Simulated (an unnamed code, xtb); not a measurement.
# Ligand exchange: MgHCl + C2HF3 → MgHF + C2HClF2

Species: MgHCl `[MgH][Cl]`, singlet; C2HF3 (trifluoroethylene) `FC=C(F)F`, singlet; MgHF `[F][MgH]`, singlet; C2HClF2 `FC(F)=CCl`, singlet. The partners trade Cl for F: Mg–Cl and C–F bonds give way to Mg–F and C–Cl.

Shapes, held fixed at every level: PBE0-D4/def2-TZVP. Programs: unnamed code, xtb 6.7.1. The zero-point and thermal change to 298 K, harmonic and unscaled (PBE0-D4/def2-TZVP), is -1.9 kJ/mol.

```
               level                   kind  ΔH(298 K) (kJ/mol)  less CCSD(T)/def2-TZVPP
            GFN0-xTB         semi-empirical              -166.0                   -153.1
       HF/def2-TZVPP           Hartree–Fock               +14.7                    +27.6
r2SCAN-D4/def2-TZVPP               meta-GGA                -9.5                     +3.4
  PBE0-D4/def2-TZVPP          global hybrid                -9.3                     +3.6
    CCSD(T)/def2-SVP  coupled cluster or CI                -7.6                     +5.3
       CCSD/def2-SVP  coupled cluster or CI                -5.9                     +7.0
     CCSD/def2-TZVPP  coupled cluster or CI                -9.5                     +3.4
  CCSD(T)/def2-TZVPP  coupled cluster or CI               -12.9                      0.0
```

The highest level, CCSD(T)/def2-TZVPP, gives ΔH(298 K) = -12.9 kJ/mol; the levels span -166.0 to +14.7. They disagree on the sign: 1 of 8 are positive. GFN0-xTB strays far from the other rows. The column of differences is taken from that level and isn't an error. No measured value is set beside it here. Correlated rows may include outer-core shells of Mg, which these sets cover unevenly.

Time and hardware: 37 timed runs behind this, on 1 to 4 threads of various AMD EPYC and Intel Xeon processors (where recorded). Among them: PBE0-D4/def2-TZVP vibrational analysis in the unnamed code (4 runs, 3 to 6 atoms), 3.8 to 53 s each on 2 to 4 threads. Some hosts were shared, and the unnamed code was a development build.
